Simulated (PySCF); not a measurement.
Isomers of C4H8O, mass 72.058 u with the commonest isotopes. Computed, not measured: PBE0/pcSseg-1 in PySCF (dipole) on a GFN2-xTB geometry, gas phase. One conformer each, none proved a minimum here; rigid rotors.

**Question.** Order these by out-of-plane moment Σ m c² = (Ia + Ib − Ic)/2, smallest first.
A. `[CH2:1]=[CH:2][O:3][CH2:4][CH3:5]` with C1–C2–O3–C4 0°, C2–O3–C4–C5 180°
B. `[CH3:1][CH2:2][CH2:3][CH:4]=[O:5]` with C1–C2–C3–C4 180°, C2–C3–C4–O5 0°
C. `[C@H]1(C)[C@@H](O1)C` (trans-2,3-epoxybutane)
D. `[CH2:1]1[CH2:2][CH2:3][O:4][CH2:5]1` with C5–C1–C2–C3 36°, C1–C2–C3–O4 -31°, C2–C3–O4–C5 12°, C3–O4–C5–C1 12° (tetrahydrofuran)
E. `[OH:1][CH2:2][CH:3]1[CH2:4][CH2:5]1` with H–O1–C2–C3 -54°, O1–C2–C3–C4 85°
F. `[CH3:1][CH2:2][C:3]([CH3:4])=[O:5]` with C1–C2–C3–C4 169° (2-butanone)
G. `[OH:1][CH:2]1[CH2:3][CH2:4][CH2:5]1` with H–O1–C2–C3 68°, O1–C2–C3–C4 128°, C2–C3–C4–C5 -12°, C3–C4–C5–C2 12°, O1–C2–C5–C4 -132°

**Answer.** A (3.17 u·Å²), B (4.68 u·Å²), F (5.07 u·Å²), D (8.51 u·Å²), G (10.29 u·Å²), E (10.85 u·Å²), C (12.21 u·Å²).

**Question.** Order these by rotational constant C, largest first.
A. `[CH2:1]=[CH:2][O:3][CH2:4][CH3:5]` with C1–C2–O3–C4 0°, C2–O3–C4–C5 180°
B. `[OH:1][CH2:2][CH:3]1[CH2:4][CH2:5]1` with H–O1–C2–C3 -54°, O1–C2–C3–C4 85°
C. `[CH3:1][CH2:2][C:3]([CH3:4])=[O:5]` with C1–C2–C3–C4 169° (2-butanone)
D. `[CH2:1]1[CH2:2][CH2:3][O:4][CH2:5]1` with C5–C1–C2–C3 36°, C1–C2–C3–O4 -31°, C2–C3–O4–C5 12°, C3–O4–C5–C1 12°
E. `[OH:1][CH:2]1[CH2:3][CH2:4][CH2:5]1` with H–O1–C2–C3 68°, O1–C2–C3–C4 128°, C2–C3–C4–C5 -12°, C3–C4–C5–C2 12°, O1–C2–C5–C4 -132° (cyclobutanol)
F. `[CH3:1][CH2:2][CH2:3][CH:4]=[O:5]` with C1–C2–C3–C4 180°, C2–C3–C4–O5 0°
G. trans-2,3-epoxybutane (`C[C@@H]1O[C@H]1C`)

**Answer.** D (4036 MHz), E (3518 MHz), G (3102 MHz), B (2888 MHz), C (2791 MHz), A (2468 MHz), F (2308 MHz).

**Question.** Order these by radius of gyration √(Σ m r²/M), largest first.
A. `[OH:1][CH:2]1[CH2:3][CH2:4][CH2:5]1` with H–O1–C2–C3 68°, O1–C2–C3–C4 128°, C2–C3–C4–C5 -12°, C3–C4–C5–C2 12°, O1–C2–C5–C4 -132°
B. `C[C@@H]1O[C@H]1C` (trans-2,3-epoxybutane)
C. `[CH2:1]=[CH:2][O:3][CH2:4][CH3:5]` with C1–C2–O3–C4 0°, C2–O3–C4–C5 180°
D. `[CH2:1]1[CH2:2][CH2:3][O:4][CH2:5]1` with C5–C1–C2–C3 36°, C1–C2–C3–O4 -31°, C2–C3–O4–C5 12°, C3–O4–C5–C1 12° (tetrahydrofuran)
E. `[CH3:1][CH2:2][CH2:3][CH:4]=[O:5]` with C1–C2–C3–C4 180°, C2–C3–C4–O5 0°
F. `[OH:1][CH2:2][CH:3]1[CH2:4][CH2:5]1` with H–O1–C2–C3 -54°, O1–C2–C3–C4 85°

**Answer.** E (1.762 Å), C (1.699 Å), F (1.606 Å), B (1.559 Å), A (1.462 Å), D (1.362 Å).

```
          SMILES  point group  Ia (u·Å²)  Ib (u·Å²)  Ic (u·Å²)      κ  μa (D)  μb (D)  μc (D)
         OCC1CC1           C1      39.75     156.94     174.98  -0.93    1.59    0.50    0.44
C[C@@H]1O[C@H]1C           C2      41.23     146.14     162.94  -0.92    0.00    1.98    0.00
         OC1CCC1            –      50.71     113.51     143.64  -0.71    0.37    1.22    0.86
          CCCC=O           Cs      33.41     194.92     218.98  -0.96    1.59    2.11    0.00
        CC(C)C=O      near Cs      64.76     134.52     177.71  -0.63    2.82    0.01    0.67
        CCC(C)=O           C1      53.61     137.61     181.09  -0.73    0.11    2.84    0.02
         C1CCOC1           C2      70.21      72.04     125.22   0.88    1.86    0.01    0.00
          C=COCC           Cs      29.95     181.14     204.75  -0.96    0.59    0.84    0.00
```

Time and hardware: 8 timed runs behind this (PBE0/pcSseg-1 NMR shielding; inputs of 13 atoms) needed 5.4 to 18 s of wall time each (median 8.7 s), on one thread (processor not recorded).
